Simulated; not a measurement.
# H2Al–P⁺, doublet: the ladder up to full CI

Geometry: that of the H2Al–P, triplet, kept fixed. The quartet lies 0.5 eV lower here.

```yaml
atoms:
  - { symbol: Al, position_ang: [0.0000, 0.0000, 1.1792] }
  - { symbol: P, position_ang: [0.0000, 0.0000, -1.1552] }
  - { symbol: H, position_ang: [0.0000, 1.3785, 1.9666] }
  - { symbol: H, position_ang: [0.0000, -1.3785, 1.9666] }
```

Basis 6-31G. Only valence electrons are correlated (noble-gas cores frozen), which leaves 9 electrons in 20 orbitals. Prefix R: restricted or restricted open-shell reference; prefix U: unrestricted. Active spaces: valence = (9e, 10o) chosen from the atoms' valence shells.

Full CI is exact within this basis and frozen core; it isn't the basis-set limit. The frozen core follows each run's orbitals, which can shift R against U totals by a few meV.

For open shells CISD and CISDTQ are restricted-active-space CI with the open shells as a complete middle space.

```
UHF ⟨S²⟩                          : 1.375
T1 diagnostic (RCCSD)             : 0.0365
largest doubles amplitude (RCCSD) : 0.096
```

```tsv
level	E − E(RHF) (eV)
RMP2	-1.6077
RCCSD	-2.3681
RCCSD(T)	-2.4212
```

Estimate how far full CI in 6-31G lies from RCCSD(T). The table doesn't fix it; the size of (T) and the diagnostics are the guide.

Full CI in 6-31G lies 1.28 mEh below RCCSD(T), which is 66 % of the (T) step (-1.95 mEh). T1 is raised, and the rest is a large part of (T).

The other levels:

```
                   level  E − E(full CI) (mEh)  share of correlation (%)    wall time
                    CISD                  7.97                     91.17       0.78 s
                 BCCD(T)                  1.27                     98.59        2.4 s
                  RCCSDT                  0.17                     99.81            –
                  CISDTQ                  0.29                     99.68         12 s
               RCCSDT(Q)                  0.04                     99.96          6 s
                 RCCSDTQ                  0.01                     99.99  26 s (H100)
  CASSCF (valence space)                 21.53                     76.15            –
  NEVPT2 (valence space)                  6.11                     93.23        5.5 s
  MRCISD (valence space)                  0.69                     99.23            –
MRCISD+Q (valence space)                  0.36                     99.60        8.5 s
```

The correlation energy at full CI, counted from RHF, is -2.456 eV. That run took 8 s on 2 threads of AMD EPYC 7R13 with a shared H100 80 GB, shared host over 18,783,488 determinants.

Run but not shown, since their state or frozen core can't be matched to the reference's or they repeat it: UHF, UMP2, UCCSD, UCCSD(T), UCCSDT, UCCSDT(Q), UCCSDTQ.

Times hold each run's SCF and search for its determinant on a shared host, so for small cases they say little of a method's own cost; rows without a card ran on 1 thread of AMD EPYC 7R13.

The full-CI state has the irrep B1 of C2v, in the program's axes.

Natural occupations of full CI about the gap: 1.974 1.956 1.932 1.924 0.993 0.091 0.051 0.022 0.020 0.014; effectively unpaired electrons, Σ n²(2−n)², 1.09.
